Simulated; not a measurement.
Input file for the program: R-RI-MP2/aug-cc-pVQZ on NH3 (SMILES N) with ghost functions, monomers drawn apart or pushed together. Files ending in .json are basis or fitting sets from the Basis Set Exchange.

Input:
```yaml
crystal:
  periodic: [false, false, false]
  atoms:
    - {symbol: N, position_ang: [-0.16830280, -0.11107871, 0.05894854]}
    - {symbol: H, position_ang: [-0.71802035, 0.65433337, -0.31429289]}
    - {symbol: H, position_ang: [0.74830942, -0.06501368, -0.37131819]}
    - {symbol: H, position_ang: [-0.60370280, -0.97437965, -0.24516429]}
basis:
  gaussian:
    orbitals: aug-cc-pVQZ
    fitting: {mean_field: def2-universal-JKFIT, correlation: aug-cc-pVQZ-RIFIT.json}
    ghost_atoms:
      - {symbol: H, position_ang: [0.05457149, 0.05872141, 3.71357621]}
      - {symbol: H, position_ang: [0.09987938, 0.09325058, 4.45942096]}
magnetization: {spin_polarized: false}
correlation: {method: mp2, electrons: outside_noble_gas}
scf: {lower_state_search: off}
```

Q: Give the final energy of this run.

A: -56.4777 hartree.
